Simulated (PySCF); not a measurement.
# One shape, several levels: C2H7P (dimethylphosphine)

Aim: a comparison of 5 runs (HF/3-21G, HF/6-31G*, TPSS/STO-3G, B3LYP/6-31G*, TPSSh/def2-SVPD) of C2H7P (dimethylphosphine). The job is set up through a Python script.

The results are computed with PySCF 2.14.0.

## Step 1: The structure to begin with

C2H7P has 10 atoms, charge 0, and is taken as a singlet. As SMILES, `CPC`. The shape is that of a GFN2-xTB optimisation.

Bond lengths: C1–P2 1.853 Å, P2–C3 1.853 Å, C1–H4 1.089 Å, C1–H5 1.088 Å, C1–H6 1.089 Å, P2–H7 1.403 Å, C3–H8 1.089 Å, C3–H9 1.088 Å, C3–H10 1.089 Å. Some angles: C1–P2–C3 98.4°, C1–P2–H7 95.3°, C3–P2–H7 95.3°, P2–C1–H4 111.5°, P2–C1–H5 109.1°, P2–C1–H6 108.8°, P2–C3–H8 108.8°, P2–C3–H9 109.0°, P2–C3–H10 111.5°, H4–C1–H5 109.6°.

## Step 2: Energy and forces at HF/3-21G (run 1)

Contents of calc.py:

```python
import pyscf.grad
from pyscf import gto

system = gto.M(
    atom='''
C     -0.933150     0.560290    -0.901790
P      0.658740     0.877670    -0.008400
C      0.642260    -0.602640     1.105980
H     -0.999790    -0.471130    -1.243900
H     -1.002280     1.232750    -1.754260
H     -1.762610     0.772220    -0.228410
H      1.475050     0.293710    -0.988620
H     -0.103360    -0.448110     1.884880
H      1.617230    -0.702140     1.578280
H      0.407910    -1.512620     0.556230
''',
    verbose=4,
    spin=0,
    charge=0,
    max_memory=1860,
    basis='3-21g',
)

mf = system.RHF()
mf.conv_tol = 1e-10
mf.kernel()
if not mf.converged:
    mf = mf.newton().run(mf.mo_coeff, mf.mo_occ)

energy = mf.e_tot
print(f'total energy: {energy:.8f} hartree')
grad = mf.Gradients().kernel()
mf.analyze()
```

Started as:

```bash
OMP_NUM_THREADS=1 python calc.py
```

Output:

```text
PySCF version 2.14.0

[... 77 lines left out ...]
Nuclear Repulsion Energy =             113.663056340511972
[... 8 lines left out ...]
MO #3   energy= -11.1678213677645  occ= 2
[... 6 lines left out ...]
MO #10  energy= -0.761401384993482 occ= 2
[... 6 lines left out ...]
MO #17  energy= -0.345680714055082 occ= 2
[... 6 lines left out ...]
MO #24  energy= 0.342583850265848  occ= 0
[... 6 lines left out ...]
MO #31  energy= 0.84873586081912   occ= 0
[... 6 lines left out ...]
MO #38  energy= 1.31778249302309   occ= 0
[... 6 lines left out ...]
MO #45  energy= 2.11815493209567   occ= 0
[... 58 lines left out ...]
Dipole moment(X, Y, Z, Debye): -0.55940, -1.17718, -0.24200
```

Wall time 1.1 s (1 thread of Arm Neoverse V2, shared host); peak memory 0.12 GiB.

## Step 3: Energy and forces at HF/6-31G(d) (spherical functions) (run 2)

Contents of mol.xyz:

```xyz
10
C2H7P
C     -0.933150     0.560290    -0.901790
P      0.658740     0.877670    -0.008400
C      0.642260    -0.602640     1.105980
H     -0.999790    -0.471130    -1.243900
H     -1.002280     1.232750    -1.754260
H     -1.762610     0.772220    -0.228410
H      1.475050     0.293710    -0.988620
H     -0.103360    -0.448110     1.884880
H      1.617230    -0.702140     1.578280
H      0.407910    -1.512620     0.556230
```

Contents of job.py:

```python
from pyscf import gto, scf

system = gto.M(
    atom='mol.xyz',
    basis='6-31g*',
    verbose=4,
    max_memory=1860,
)

myscf = scf.RHF(system)
myscf.conv_tol = 1e-10
myscf.kernel()
if not myscf.converged:
    myscf = myscf.newton().run(myscf.mo_coeff, myscf.mo_occ)

energy = myscf.e_tot
print(f'total energy: {energy:.8f} hartree')
grad = myscf.nuc_grad_method().kernel()
dip = myscf.dip_moment()
pop, q = myscf.mulliken_pop()
```

Started as:

```bash
OMP_NUM_THREADS=1 python job.py
```

Output:

```text
PySCF version 2.14.0

[... 62 lines left out ...]
converged SCF energy = -420.523066923849
total energy: -420.52306692 hartree
[... 11 lines left out ...]
Dipole moment(X, Y, Z, Debye): -0.58673, -1.13365, -0.19524
[... 71 lines left out ...]
charge of    9H =      0.18311
```

It took 3.3 s on 1 thread of Arm Neoverse V2, shared host; peak memory 0.13 GiB.

Run 3 isn't shown in full; the table further down has it.

## Step 4: Energy and forces at B3LYP/6-31G(d) (Cartesian functions) (run 4)

Contents of input.xyz:

```xyz
10

C     -0.933150     0.560290    -0.901790
P      0.658740     0.877670    -0.008400
C      0.642260    -0.602640     1.105980
H     -0.999790    -0.471130    -1.243900
H     -1.002280     1.232750    -1.754260
H     -1.762610     0.772220    -0.228410
H      1.475050     0.293710    -0.988620
H     -0.103360    -0.448110     1.884880
H      1.617230    -0.702140     1.578280
H      0.407910    -1.512620     0.556230
```

Contents of run.py:

```python
# dimethylphosphine
import pyscf.grad
from pyscf import gto, dft

molecule = gto.Mole()
molecule.atom = 'input.xyz'
molecule.max_memory = 1860
molecule.spin = 0
molecule.verbose = 4
molecule.cart = True
molecule.basis = '6-31g*'
molecule.charge = 0
molecule.build()

calc0 = dft.RKS(molecule)
calc0.xc = 'b3lyp'
calc0.grids.level = 5
calc0.conv_tol = 1e-10
calc0.kernel()
if not calc0.converged:
    calc0 = calc0.newton().run(calc0.mo_coeff, calc0.mo_occ)

e_final = calc0.e_tot
print('E(%s) = %.9f' % ('B3LYP', e_final))
grad = calc0.Gradients().kernel()
calc0.analyze()
```

Started as:

```bash
OMP_NUM_THREADS=1 python run.py
```

Output:

```text
PySCF version 2.14.0

[... 97 lines left out ...]
DFT Exchange-Correlation Energy =      -36.745416561076588
[... 10 lines left out ...]
MO #9   energy= -0.688801479390913 occ= 2
[... 8 lines left out ...]
MO #18  energy= 0.0508509082418454 occ= 0
[... 8 lines left out ...]
MO #27  energy= 0.325719711275628  occ= 0
[... 8 lines left out ...]
MO #36  energy= 0.753157699025758  occ= 0
[... 8 lines left out ...]
MO #45  energy= 0.938882562451804  occ= 0
[... 8 lines left out ...]
MO #54  energy= 1.76530134382965   occ= 0
[... 8 lines left out ...]
MO #63  energy= 4.21178263001371   occ= 0
[... 76 lines left out ...]
Dipole moment(X, Y, Z, Debye): -0.63175, -1.22491, -0.21284
```

Wall time 17 s (1 thread of Arm Neoverse V2, shared host); peak memory 0.66 GiB.

## Step 5: Energy and gradient at TPSSh/def2-SVPD (run 5)

Contents of input.py:

```python
from pyscf import gto, dft

mol = gto.M(
    atom='''
C       -0.933150       0.560290      -0.901790
P        0.658740       0.877670      -0.008400
C        0.642260      -0.602640       1.105980
H       -0.999790      -0.471130      -1.243900
H       -1.002280       1.232750      -1.754260
H       -1.762610       0.772220      -0.228410
H        1.475050       0.293710      -0.988620
H       -0.103360      -0.448110       1.884880
H        1.617230      -0.702140       1.578280
H        0.407910      -1.512620       0.556230
''',
    verbose=4,
    max_memory=1860,
    spin=0,
    basis='def2-svpd',
)

calc0 = dft.RKS(mol, xc='tpssh')
calc0.grids.level = 5
calc0.conv_tol = 1e-10
calc0.kernel()
if not calc0.converged:
    calc0 = calc0.newton().run(calc0.mo_coeff, calc0.mo_occ)

energy = calc0.e_tot
print('E = %.10f Eh' % energy)
grad = calc0.nuc_grad_method().kernel()
calc0.analyze()
```

Started as:

```bash
OMP_NUM_THREADS=1 python input.py
```

Output:

```text
PySCF version 2.14.0

[... 95 lines left out ...]
DFT Exchange-Correlation Energy =      -36.737017914759178
[... 16 lines left out ...]
MO #15  energy= -0.327016989631673 occ= 2
[... 14 lines left out ...]
MO #30  energy= 0.168195402606487  occ= 0
[... 14 lines left out ...]
MO #45  energy= 0.356332293170401  occ= 0
[... 14 lines left out ...]
MO #60  energy= 0.494351519244255  occ= 0
[... 14 lines left out ...]
MO #75  energy= 0.917108023165657  occ= 0
[... 14 lines left out ...]
MO #90  energy= 1.57380854599843   occ= 0
[... 14 lines left out ...]
MO #105 energy= 2.10080871303382   occ= 0
[... 14 lines left out ...]
MO #120 energy= 3.14152840395535   occ= 0
[... 133 lines left out ...]
Dipole moment(X, Y, Z, Debye): -0.60892, -1.14941, -0.18721
```

It took 78 s on 1 thread of Arm Neoverse V2, shared host; peak memory 1.3 GiB.

## Step 6: The series

```tsv
run	level	integration grid	Cartesian functions	energy (Eh)	dipole moment (D)	HOMO energy (eV)	LUMO energy (eV)	wall time
1	HF/3-21G	–	no	-418.360967	1.33	-9.41	5.47	1.1 s
2	HF/6-31G* (spherical functions)	–	no	-420.523067	1.29	-9.39	4.97	3.3 s
3	TPSS/STO-3G	5	no	-417.029598	0.52	-3.13	6.46	9.9 s
4	B3LYP/6-31G* (Cartesian functions)	5	yes	-421.776000	1.39	-6.39	1.38	17 s
5	TPSSh/def2-SVPD	5	no	-421.645389	1.31	-6.19	0.29	78 s
```

## Step 7: What came out

| quantity | value |
| --- | --- |
| run 5: total energy | -421.64539 Eh |
| run 5: dipole moment | 1.31 D |
| run 5: HOMO energy | -6.19 eV |
| run 5: LUMO energy | 0.29 eV |
| run 5: HOMO–LUMO gap | 6.47 eV |
| run 5: largest force on an atom | 0.565 eV/Å |

The dipole moment (its size) runs from 0.52 D (TPSS/STO-3G) to 1.39 D (B3LYP/6-31G*). The two ends differ in method and basis. The HOMO–LUMO gap runs from 6.47 eV (TPSSh/def2-SVPD) to 14.88 eV (HF/3-21G). Totals of different functionals can't be ranked against each other. In run 3 the basis is minimal, so the values are rough. All runs together took 1.8 min, the longest 78 s.
